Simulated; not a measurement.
# CH3ClSi: composite energy at a relaxed geometry, by script

The task is a composite energy at a relaxed geometry, for CH3ClSi. SMILES: C[Si]Cl.

Program: an electronic-structure code through its Python package. The levels of theory stand in the script. These are calculated values, not measurements.

## (1) The system

Bond lengths: C1–Si2 1.791 Å, Si2–Cl3 2.030 Å, C1–H4 1.154 Å, C1–H5 1.142 Å, C1–H6 1.086 Å. Angles: C1–Si2–Cl3 107.2°, Si2–C1–H4 112.6°, Si2–C1–H5 112.1°, Si2–C1–H6 115.7°, H4–C1–H5 105.5°, H4–C1–H6 107.4°, H5–C1–H6 102.5°.

The script holds or builds the structure itself.

## (2) Script

The input, ch3clsi_composite.py:

```python
import itertools

import dft as az
from ase.data import atomic_numbers, covalent_radii
import numpy as np

BASIS_SET = "def2-SVP"
FUNCTIONAL = "r2SCAN"


def main() -> None:
    ch3clsi = (
        az.Crystal.molecule()
        .atom("C", (-0.3983, 0.342, -0.1779))
        .atom("Si", (0.2782, -0.6354, 1.1618))
        .atom("Cl", (1.9015, -1.6113, 0.432))
        .atom("H", (0.3418, 1.1401, -0.5624))
        .atom("H", (-1.3315, 0.9189, 0.1402))
        .atom("H", (-0.7496, -0.2183, -1.0399))
    )

    calc = (
        ch3clsi.calculation()
        .basis(gaussian=BASIS_SET)
        .functional(FUNCTIONAL)
    )
    symbols = [site.symbol for site in ch3clsi.cartesian_sites]
    start = np.array([site.position_ang for site in ch3clsi.cartesian_sites], dtype=float)
    r = calc.relax(force_tolerance=0.01).run().report
    end = np.array(r["positions_ang"])
    radius = [covalent_radii[atomic_numbers[s]] for s in symbols]
    span = lambda where, i, j: np.linalg.norm(where[i] - where[j])
    bonded = [(i, j) for i, j in itertools.combinations(range(len(symbols)), 2) if min(span(start, i, j), span(end, i, j)) < 1.2 * (radius[i] + radius[j])]
    print("pair        before    after (A)")
    for i, j in bonded:
        print(f"{symbols[i]}{i}-{symbols[j]}{j}".ljust(10), f"{span(start, i, j):8.4f} {span(end, i, j):8.4f}")

    minimum = az.Crystal.molecule()
    for symbol, place in zip(symbols, end):
        minimum = minimum.atom(symbol, place.tolist())
    at_minimum = minimum.calculation()
    level = lambda method, basis: at_minimum.basis(gaussian=basis).correlation(method).run().report
    small, large, cluster = level("mp2", "cc-pVDZ"), level("mp2", "cc-pVTZ"), level("ccsd_t", "cc-pVDZ")
    corr = lambda each: (each["free_energy_ev"] - each["reference_energy_ev"]) / 27.211386246
    mp2_limit = (27 * corr(large) - 8 * corr(small)) / 19
    pieces = {"HF / cc-pVTZ": large["reference_energy_ev"] / 27.211386246, "MP2 correlation, DZ-TZ limit": mp2_limit, "CCSD(T) - MP2 / cc-pVDZ": corr(cluster) - corr(small)}
    for name, value in pieces.items():
        print(f"{name:32s} {value:14.6f} Ha")
    print(f"{'sum':32s} {sum(pieces.values()):14.6f} Ha")
    print("T1 diagnostic", round(cluster["correlation"]["coupled_cluster"]["t1_diagnostic"], 4))


if __name__ == "__main__":
    main()
```

## (3) The calls as engine input

The package turns the script's settings into the engine's input (first run):

```yaml
crystal:
  periodic: [false, false, false]
  atoms:
    - { symbol: C, position_ang: [-0.3983, 0.342, -0.1779] }
    - { symbol: Si, position_ang: [0.2782, -0.6354, 1.1618] }
    - { symbol: Cl, position_ang: [1.9015, -1.6113, 0.432] }
    - { symbol: H, position_ang: [0.3418, 1.1401, -0.5624] }
    - { symbol: H, position_ang: [-1.3315, 0.9189, 0.1402] }
    - { symbol: H, position_ang: [-0.7496, -0.2183, -1.0399] }
basis:
  gaussian:
    orbitals: def2-SVP
hamiltonian:
  xc: r2scan
relax:
  f_tol: 0.01
```

## (4) The run

The run is started by

```console
python ch3clsi_composite.py
```

Log:

```text
pair        before    after (A)
C0-Si1       1.7910   1.8985
C0-H3        1.1544   1.1057
C0-H4        1.1423   1.1020
C0-H5        1.0865   1.1053
Si1-Cl2      2.0298   2.1151
HF / cc-pVTZ                        -788.106045 Ha
MP2 correlation, DZ-TZ limit          -0.510911 Ha
CCSD(T) - MP2 / cc-pVDZ               -0.053513 Ha
sum                                 -788.670469 Ha
T1 diagnostic 0.0126
```

Wall time 29 s (1 thread of Arm Neoverse V1, shared host); peak memory 0.3 GiB.

## (5) How the relaxation of run 0 went

Step by step:

| step | energy from step 1 (eV) | largest force component (eV/Å) |
| --- | --- | --- |
| 1 | 0.0000 | 2.9517 |
| 2 | -0.2454 | 1.3597 |
| 3 | -0.3071 | 0.3766 |
| 4 | -0.3144 | 0.1196 |
| 5 | -0.3168 | 0.0304 |
| 6 | -0.3169 | 0.0249 |
| 7 | -0.3169 | 0.0011 |

Step 1 is the start.

Before: Bond lengths: C1–Si2 1.791 Å, Si2–Cl3 2.030 Å, C1–H4 1.154 Å, C1–H5 1.142 Å, C1–H6 1.086 Å. Angles: C1–Si2–Cl3 107.2°, Si2–C1–H4 112.6°, Si2–C1–H5 112.1°, Si2–C1–H6 115.7°, H4–C1–H5 105.5°, H4–C1–H6 107.4°, H5–C1–H6 102.5°.

After: Bond lengths: C1–Si2 1.899 Å, Si2–Cl3 2.115 Å, C1–H4 1.106 Å, C1–H5 1.102 Å, C1–H6 1.105 Å. Angles: C1–Si2–Cl3 98.0°, Si2–C1–H4 110.2°, Si2–C1–H5 112.1°, Si2–C1–H6 110.6°, H4–C1–H5 108.7°, H4–C1–H6 106.1°, H5–C1–H6 108.9°.

Run 0 is this relaxation; the runs after it count from 1.

## (6) Run by run

One row for each of the 3 runs:

```csv
run,basis,method,energy (eV),iterations in all,CPU time (s)
1,cc-pVDZ,mp2,-21454.0786,18,0.68
2,cc-pVTZ,mp2,-21458.1408,19,2.3
3,cc-pVDZ,ccsd_t,-21455.5347,24,1.6
```

## (7) Outcome

```
        quantity           value
   T1 diagnostic          0.0126
composite energy  -788.670469 Ha
   runs compared               3
```

All 3 runs converged, in 18 to 24 cycles. A T1 diagnostic under about 0.02 supports a single-reference treatment, as here. Run 0: The relaxation took 6 moves; the largest shift is 0.147 Å, of atom 3 (Cl). Reading the output:
- The sum leaves out core correlation, relativity, the Hartree-Fock basis error and zero-point energy; a DZ-TZ extrapolation is rough.
- Inner cores stay frozen, so this is valence correlation.
- For Al to Cl the sets with a tight d function, cc-pV(X+d)Z, are usual.
